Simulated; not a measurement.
# C5H12O (2-methyl-2-butanol) at HF/STO-3G

What is the energy change on altering one bond length of C5H12O (2-methyl-2-butanol) at HF/STO-3G? 

The results are computed with an electronic-structure code.

44 further runs of the same task are left out: 44 set aside as unsound or not needed.

## 1. The system as given

The species is C5H12O (18 atoms), meant as a singlet with charge 0. As SMILES, `CCC(C)(C)O`. Geometry: relaxed at PBE0-D4/def2-TZVP. This is one conformer, not always the lowest.

Some bond lengths: C1–C2 1.518 Å, C2–C3 1.527 Å, C3–C4 1.523 Å, C3–C5 1.523 Å, C3–O6 1.427 Å, C1–H7 1.092 Å, C1–H8 1.093 Å, C1–H9 1.093 Å, C2–H10 1.094 Å, C2–H11 1.094 Å, C4–H12 1.092 Å, C4–H13 1.094 Å, C4–H14 1.092 Å, C5–H15 1.094 Å, C5–H16 1.092 Å, C5–H17 1.092 Å. Some angles: C1–C2–C3 115.8°, C2–C3–C4 111.7°, C2–C3–C5 111.7°, C2–C3–O6 103.8°, C4–C3–C5 110.7°, C4–C3–O6 109.3°, C5–C3–O6 109.3°, C1–C2–H10 110.0°, C1–C2–H11 110.0°, C3–C2–H10 107.1°.

## 2. The energy at HF/STO-3G

File molecule.yaml:

```yaml
crystal:
  periodic: [false, false, false]
  atoms:
    - {symbol: C, position_ang: [1.136810, -0.888300, -1.354630]}
    - {symbol: C, position_ang: [-0.313630, -0.625240, -0.992150]}
    - {symbol: C, position_ang: [-0.544890, 0.189150, 0.278320]}
    - {symbol: C, position_ang: [-0.002810, -0.521960, 1.510590]}
    - {symbol: C, position_ang: [0.041520, 1.589630, 0.165120]}
    - {symbol: O, position_ang: [-1.966290, 0.278370, 0.371470]}
    - {symbol: H, position_ang: [1.197520, -1.474600, -2.273900]}
    - {symbol: H, position_ang: [1.657420, -1.451730, -0.576690]}
    - {symbol: H, position_ang: [1.690790, 0.037950, -1.524600]}
    - {symbol: H, position_ang: [-0.813730, -0.096750, -1.809720]}
    - {symbol: H, position_ang: [-0.846380, -1.573310, -0.869040]}
    - {symbol: H, position_ang: [-0.437560, -1.520340, 1.593310]}
    - {symbol: H, position_ang: [-0.257840, 0.038410, 2.415490]}
    - {symbol: H, position_ang: [1.084710, -0.614600, 1.480180]}
    - {symbol: H, position_ang: [-0.212030, 2.180400, 1.050910]}
    - {symbol: H, position_ang: [-0.362350, 2.099200, -0.712290]}
    - {symbol: H, position_ang: [1.130480, 1.568690, 0.088010]}
    - {symbol: H, position_ang: [-2.181760, 0.785030, 1.159620]}
basis:
  gaussian: {orbitals: STO-3G}
output: {orbitals: {seedname: orbitals}}
accuracy: high
magnetization: {spin_polarized: false}
total_charge: 0
hamiltonian: {xc: hf}
```

Started as:

```
$ dft run molecule.yaml --threads 1 --pin off --max-ram 3480MiB --events-out events.jsonl --progress --plain --runs-dir runs
```

What it wrote:

```text
Warning: RAYON_NUM_THREADS=1 ignored (pool sized by the plan → 1); use --threads N
Functional definition: HF
  name "HF"
  exchange = exact_x
  correlation = 0
1005 factors; integrals over basis functions are off by at most 2.0e-9 eV
mean field evaluation 1: about -7286.5189 eV, gradient 2.5e1 eV
mean field evaluation 2: about -7286.9563 eV, gradient 2.5e1 eV
mean field evaluation 4: about -7289.1472 eV, gradient 1.5e0 eV
mean field evaluation 8: about -7289.1545 eV, gradient 7.9e-6 eV
mean field -7289.15450317 eV, -267.8714872250 hartree, gradient 7.9e-9 eV, S^2 0.000000; 0 other end points of the search recorded, 0 dependent functions left out
reference -7289.15450317 eV, -267.8714872250 hartree; 25, 25 occupied and 17, 17 virtual orbitals, 1005 factors
Total energy: -7289.15450317 eV, -267.8714872250 hartree
```

Run time: 0.91 s. Hardware: 1 thread of Arm Neoverse V1, shared host; peak memory 0.096 GiB.

## 3. The distorted shape, same level

File in.yaml:

```yaml
crystal:
  periodic: [false, false, false]
  atoms:
    - {symbol: C, position_ang: [0.980638, -0.719283, -1.587996]}
    - {symbol: C, position_ang: [-0.469802, -0.456223, -1.225516]}
    - {symbol: C, position_ang: [-0.701062, 0.358167, 0.044954]}
    - {symbol: C, position_ang: [-0.158982, -0.352943, 1.277224]}
    - {symbol: C, position_ang: [-0.114652, 1.758647, -0.068246]}
    - {symbol: O, position_ang: [-2.122462, 0.447387, 0.138104]}
    - {symbol: H, position_ang: [1.041348, -1.305583, -2.507266]}
    - {symbol: H, position_ang: [1.657420, -1.451730, -0.576690]}
    - {symbol: H, position_ang: [1.534618, 0.206967, -1.757966]}
    - {symbol: H, position_ang: [-0.969902, 0.072267, -2.043086]}
    - {symbol: H, position_ang: [-1.002552, -1.404293, -1.102406]}
    - {symbol: H, position_ang: [-0.593732, -1.351323, 1.359944]}
    - {symbol: H, position_ang: [-0.414012, 0.207427, 2.182124]}
    - {symbol: H, position_ang: [0.928538, -0.445583, 1.246814]}
    - {symbol: H, position_ang: [-0.368202, 2.349417, 0.817544]}
    - {symbol: H, position_ang: [-0.518522, 2.268217, -0.945656]}
    - {symbol: H, position_ang: [0.974308, 1.737707, -0.145356]}
    - {symbol: H, position_ang: [-2.337932, 0.954047, 0.926254]}
basis:
  gaussian: {orbitals: STO-3G}
accuracy: high
hamiltonian: {xc: hf}
output: {orbitals: {seedname: orbitals}}
```

Started as:

```
$ dft run in.yaml --threads 1 --pin off --max-ram 3480MiB --events-out events.jsonl --progress --plain --runs-dir runs
```

What it wrote:

```text
Warning: RAYON_NUM_THREADS=1 ignored (pool sized by the plan → 1); use --threads N
[... 4 set-up lines as earlier in the session ...]
1004 factors; integrals over basis functions are off by at most 2.1e-9 eV
mean field evaluation 1: about -7284.8158 eV, gradient 2.5e1 eV
mean field evaluation 2: about -7285.2455 eV, gradient 2.5e1 eV
mean field evaluation 4: about -7287.5182 eV, gradient 1.5e0 eV
mean field evaluation 8: about -7287.5263 eV, gradient 7.8e-6 eV
mean field -7287.52630377 eV, -267.8116520008 hartree, gradient 8.1e-9 eV, S^2 0.000000; 0 other end points of the search recorded, 0 dependent functions left out
reference -7287.52630377 eV, -267.8116520008 hartree; 25, 25 occupied and 17, 17 virtual orbitals, 1004 factors
Total energy: -7287.52630377 eV, -267.8116520008 hartree
```

Wall time 0.91 s (1 thread of Arm Neoverse V1, shared host); peak memory 0.096 GiB.

## 4. Outcome

At HF/STO-3G:

| quantity | value |
| --- | --- |
| first shape: total energy | -267.87149 Eh |
| first shape: HOMO energy | -9.23 eV |
| first shape: LUMO energy | 14.71 eV |
| first shape: HOMO–LUMO gap | 23.93 eV |
| distorted shape: total energy | -267.81165 Eh |
| distorted shape: HOMO energy | -9.23 eV |
| distorted shape: LUMO energy | 11.98 eV |
| distorted shape: HOMO–LUMO gap | 21.21 eV |
| energy change with the C1–H8 bond stretched from 1.093 to 1.420 Å | 1.628 eV |

**Reading.** With the C1–H8 bond stretched from 1.093 to 1.420 Å the energy rises by 1.63 eV (38 kcal/mol). The first shape isn't relaxed at this level, so the change isn't measured from a minimum. The minimal basis adds a large error of its own.
